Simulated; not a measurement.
Molecule: C₂H₇O₂Si (charge 0, doublet). It need not be the lowest isomer of its formula. 
Structure (B3LYP-D3(BJ)/def2-TZVP minimum search):
SMILES: O([SiH]OC)C
```xyz
12

Si    -0.0188     0.3986     0.3504
O     -1.2539    -0.5834    -0.1057
C     -2.6326    -0.2829     0.0412
O      1.3225    -0.3377    -0.2466
C      2.6274     0.2191    -0.2478
H     -0.1835     1.7521    -0.2959
H     -3.1977    -1.0420    -0.4986
H     -2.9319    -0.3034     1.0926
H     -2.8761     0.6989    -0.3768
H      3.2661    -0.4321    -0.8436
H      2.6359     1.2198    -0.6910
H      3.0336     0.2779     0.7656
```
Charge 0, spin multiplicity 2.


Wanted: enthalpy of formation at 298 K (from the atomisation energy, B3LYP-D3(BJ)/def2-TZVP harmonic zero-point and thermal terms from the program, and the atoms' enthalpies of formation in the G2/97 table, which holds older values for B and Si; no spin-orbit terms, and no core term in the frozen-core levels), in kcal/mol. Cores are frozen in the correlated levels unless marked. Open shells are spin-unrestricted. Spin-orbit coupling is left out. Non-relativistic. The coupled-cluster limit lacks core correlation, which all-electron functionals hold. Basis-set limits of correlation are two-point, X^-3; Hartree-Fock from the larger set.

```csv
level,program,enthalpy of formation at 298 K (kcal/mol)
PBE-D4/def2-TZVPD,unnamed code + dftd4,-107.1
revPBE-D4/def2-TZVPD,unnamed code + dftd4,-80.5
r2SCAN/def2-TZVPD,unnamed code,-91.7
PBE0/def2-SVP,unnamed code,-80.5
PBE0-D4/def2-TZVPD,unnamed code + dftd4,-86.4
B2GP-PLYP-D3(BJ)/def2-TZVPD,unnamed code + dftd3,-76.3
MP2/6-31G*,unnamed code,1.8
MP2/cc-pV(D+d)Z,unnamed code,-9.8
SCS-MP2/STO-3G,unnamed code,-25.9
SCS-MP2/6-31G,unnamed code,116.4
SCS-MP2/cc-pV(Q+d)Z,unnamed code,-94.7
CCSD/STO-3G,unnamed code,-40.1
CCSD/cc-pV(T+d)Z,unnamed code,-45.8
CCSD(T)/cc-pV(Q+d)Z,unnamed code,-78.8
"CCSD(T)/CBS(cc-pV(T+d)Z,cc-pV(Q+d)Z)",unnamed code,-89.9
```
